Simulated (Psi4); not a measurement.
# CH2AlN (SMILES N#[C][AlH2]): B3LYP/6-31G(d) (Cartesian functions)

What is the vertical ionisation energy of CH2AlN at B3LYP/6-31G* (Cartesian functions)? 

Program for the calculation: Psi4 1.11.

**1. The molecule**

The species is CH2AlN (5 atoms), meant as a singlet with charge 0. As SMILES, `N#[C][AlH2]`. The coordinates come from a PBE0-D4/def2-TZVP relaxation.

Bond lengths: N1–C2 1.154 Å, C2–Al3 1.938 Å, Al3–H4 1.573 Å, Al3–H5 1.572 Å. Angles: N1–C2–Al3 180.0°, C2–Al3–H4 117.0°, C2–Al3–H5 117.0°, H4–Al3–H5 126.1°.

**2. The energy at B3LYP/6-31G(d) (Cartesian functions)**

ch2aln.json reads:

```json
{
 "schema_name": "qcschema_input",
 "schema_version": 1,
 "molecule": {
  "schema_name": "qcschema_molecule",
  "schema_version": 2,
  "symbols": ["N", "C", "Al", "H", "H"],
  "geometry": [2.61216842, -2.54357136, 2.63465616, 1.3496424, -1.31902883, 1.34510706, -0.76949648, 0.73699319, -0.82127497, -3.07968667, -0.61019257, -2.1168712, -0.01833034, 3.59652676, -1.1198517],
  "molecular_charge": 0,
  "molecular_multiplicity": 1,
  "fix_symmetry": "c1",
  "fix_com": true,
  "fix_orientation": true
 },
 "driver": "energy",
 "model": {
  "method": "b3lyp",
  "basis": "6-31G*"
 },
 "keywords": {
  "puream": false,
  "e_convergence": 1e-09,
  "d_convergence": 1e-08,
  "scf_type": "pk",
  "dft_radial_points": 99,
  "dft_spherical_points": 590,
  "scf_properties": ["QUADRUPOLE", "MULLIKEN_CHARGES", "WIBERG_LOWDIN_INDICES"]
 }
}
```

Launch:

```bash
$ psi4 --qcschema ch2aln.json -n 1 --memory 1600MB
```

stdout:

```text
[...]
  Running in c1 symmetry.
[...]
  Nuclear repulsion =   69.014155664648129
[...]
  Multiplicity = 1
[...]
  Nalpha       = 14
  Nbeta        = 14
[...]
    Number of basis functions: 53
[...]
   @RKS iter   1:  -336.35249985294740   -6.67606e-01   8.71909e-03 ADIIS/DIIS
[...]
   @RKS iter  10:  -336.47189289482242   -1.42109e-12   2.97900e-09 DIIS
[...]
    Orbital Energies [Eh]
    ---------------------
    Doubly Occupied:
       1A    -56.091854     2A    -14.343046     3A    -10.203548
       4A     -4.180015     5A     -2.738141     6A     -2.730746
       7A     -2.728989     8A     -0.902491     9A     -0.514000
      10A     -0.401482    11A     -0.355196    12A     -0.347929
      13A     -0.347432    14A     -0.327044
[...]
  @RKS Final Energy:  -336.47189289482242
   => Energetics <=
    Nuclear Repulsion Energy =             69.0141556646481291
    One-Electron Energy =                -600.2515281395184275
    Two-Electron Energy =                 220.3205453351755807
    DFT Exchange-Correlation Energy =     -25.5550657551276785
    Empirical Dispersion Energy =           0.0000000000000000
    VV10 Nonlocal Energy =                  0.0000000000000000
    Total Energy =                       -336.4718928948224175
[...]
 Multipole Moments:
 ------------------------------------------------------------------------------------
     Multipole            Electronic (a.u.)      Nuclear  (a.u.)        Total (a.u.)
 ------------------------------------------------------------------------------------
 L = 1.  Multiply by 2.5417464519 to convert [e a0] to [Debye]
 Dipole X            :        -14.0132487           13.2815621           -0.7316867
 Dipole Y            :         13.8618254          -13.1519268            0.7098986
 Dipole Z            :        -13.3475099           12.5999380           -0.7475719
 Magnitude           :                                                    1.2641935
 L = 2.  Multiply by 1.3450342976 to convert [e a0^2] to [Debye ang]
 Quadrupole XX       :        -96.1817115           75.8756034          -20.3061080
 Quadrupole XY       :         63.9753245          -62.7501622            1.2251623
[...]
  Mulliken Charges: (a.u.)
   Center  Symbol    Alpha    Beta     Spin     Total
       1     N     3.66767  3.66767  0.00000 -0.33535
       2     C     2.94028  2.94028  0.00000  0.11944
       3    AL     6.31566  6.31566  0.00000  0.36869
       4     H     0.53820  0.53820  0.00000 -0.07639
       5     H     0.53819  0.53819  0.00000 -0.07639
   Total alpha = 14.00000, Total beta = 14.00000, Total charge =  0.00000
  Wiberg Bond Indices using Orthogonal Lowdin Orbitals:
[...]
```

The result, in JSON:

```text
{
 "driver": "energy",
 "model": {
  "method": "b3lyp",
  "basis": "6-31G*"
 },
 "success": true,
 "return_result": -336.4718928948224,
 "properties": {
  "calcinfo_nbasis": 53,
  "calcinfo_nmo": 53,
  "calcinfo_nalpha": 14,
  "calcinfo_nbeta": 14,
  "calcinfo_natom": 5,
  "nuclear_repulsion_energy": 69.01415566464813,
  "return_energy": -336.4718928948224,
  "scf_one_electron_energy": -600.2515281395184,
  "scf_two_electron_energy": 220.32054533517558,
  "scf_xc_energy": -25.55506575512768,
  "scf_dipole_moment": [-0.731686655577283, 0.7098985701155271, -0.747571901379251],
  "scf_total_energy": -336.4718928948224,
  "scf_iterations": 10
 }
}
```

It took 4.8 s on 1 thread of Intel Xeon 6975P-C (Granite Rapids), shared host; peak memory 0.6 GiB.

**3. The doublet cation: energy and forces at UB3LYP/6-31G(d) (Cartesian functions)**

input.in reads:

```
memory 1600 mb

molecule mol {
  1 2
  N      2.61216842    -2.54357136     2.63465616
  C      1.34964240    -1.31902883     1.34510706
  Al    -0.76949648     0.73699319    -0.82127497
  H     -3.07968667    -0.61019257    -2.11687120
  H     -0.01833034     3.59652676    -1.11985170
  units bohr
  symmetry c1
  no_reorient
  no_com
}

set globals {
  reference uks
  puream false
  e_convergence 1e-09
  d_convergence 1e-08
  scf_type pk
  dft_radial_points 99
  dft_spherical_points 590
  maxiter 200
}

e, wfn = gradient("b3lyp/6-31G*", return_wfn=True)
print_variables()
```

Launch:

```bash
$ psi4 -i input.in -o input.out -n 1
```

input.out:

```text
[...]
  Running in c1 symmetry.
[...]
  Nuclear repulsion =   69.014155664648129
[...]
  Multiplicity = 2
[...]
  Nalpha       = 14
  Nbeta        = 13
[...]
    Number of basis functions: 53
[...]
   @UKS iter   1:  -335.89475682066819   -2.09863e-01   8.97915e-03 ADIIS/DIIS
[...]
   @UKS iter  16:  -336.05247269356460   -1.98952e-12   4.70073e-09 DIIS
[...]
   @S^2 Observed:                7.652513485E-01
[...]
    Orbital Energies [Eh]
    ---------------------
    Alpha Occupied:
       1A    -56.362972     2A    -14.618156     3A    -10.471161
       4A     -4.448185     5A     -3.004994     6A     -2.999986
       7A     -2.998245     8A     -1.179416     9A     -0.767341
      10A     -0.669606    11A     -0.629768    12A     -0.607346
      13A     -0.599264    14A     -0.598921
    Alpha Virtual:
      15A     -0.319455    16A     -0.251447    17A     -0.211201
      18A     -0.184880    19A     -0.172900    20A     -0.106624
      21A     -0.075500    22A     -0.021813    23A     -0.017208
      24A     -0.013596    25A      0.173043    26A      0.219821
[...]
  @UKS Final Energy:  -336.05247269356460
   => Energetics <=
    Nuclear Repulsion Energy =             69.0141556646481291
    One-Electron Energy =                -592.8741609619617066
    Two-Electron Energy =                 213.0909082693030712
    DFT Exchange-Correlation Energy =     -25.2833756655541109
    Empirical Dispersion Energy =           0.0000000000000000
    VV10 Nonlocal Energy =                  0.0000000000000000
    Total Energy =                       -336.0524726935645958
[...]
 Multipole Moments:
 ------------------------------------------------------------------------------------
     Multipole            Electronic (a.u.)      Nuclear  (a.u.)        Total (a.u.)
 ------------------------------------------------------------------------------------
 L = 1.  Multiply by 2.5417464519 to convert [e a0] to [Debye]
 Dipole X            :        -14.0387463           13.2815621           -0.7571842
 Dipole Y            :         13.8767253          -13.1519268            0.7247984
 Dipole Z            :        -13.4084329           12.5999380           -0.8084949
 Magnitude           :                                                    1.3237540
[...]
  -Total Gradient:
     Atom            X                  Y                   Z
    ------   -----------------  -----------------  -----------------
       1       -0.044646823878     0.043304687043    -0.045611004250
       2        0.046572439893    -0.045171820468     0.047583357478
       3       -0.012227422187     0.011852102599    -0.012501903885
       4        0.011997000524     0.004413782643     0.007494755930
       5       -0.001694942904    -0.014398990430     0.003035037512
[...]
```

Wall time 11 s (1 thread of Intel Xeon 6975P-C (Granite Rapids), shared host); peak memory 0.59 GiB.

**4. What came out**

At B3LYP/6-31G* (Cartesian functions):

| quantity | value |
| --- | --- |
| singlet CH2AlN: total energy | -336.47189 Eh |
| singlet CH2AlN: dipole moment | 3.21 D |
| singlet CH2AlN: HOMO energy | -8.90 eV |
| singlet CH2AlN: LUMO energy | -2.67 eV |
| singlet CH2AlN: HOMO–LUMO gap | 6.23 eV |
| doublet cation: total energy | -336.05247 Eh |
| doublet cation: HOMO energy (highest over α and β) | -15.62 eV |
| doublet cation: LUMO energy (lowest over α and β) | -13.93 eV |
| doublet cation: ⟨S²⟩ | 0.765 |
| doublet cation: largest force on an atom | 4.137 eV/Å |
| vertical ionisation energy (to the doublet cation) | 11.413 eV |

In words: Removing an electron at fixed nuclei costs 11.41 eV (1101 kJ/mol). −ε(HOMO) before ionisation, 8.90 eV, is 2.51 eV below this ionisation energy.
